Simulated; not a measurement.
Energy of Se in a hypothetical β-W (A15) structure (space group No. 223) less that of trigonal Se, by level of theory

No measured value is used here.

```json
[
 {"level (code)": "PBE", "value (meV/atom)": "769"},
 {"level (code)": "PBEsol", "value (meV/atom)": "647"},
 {"level (code)": "PBE-D3(BJ)", "value (meV/atom)": "667"}
]
```

Each level is taken at its own relaxed cell. The program's density-functional and Hartree–Fock values are scalar-relativistic unless marked +SOC, with PAW data made under PBE.

The program is a code for electronic structure.
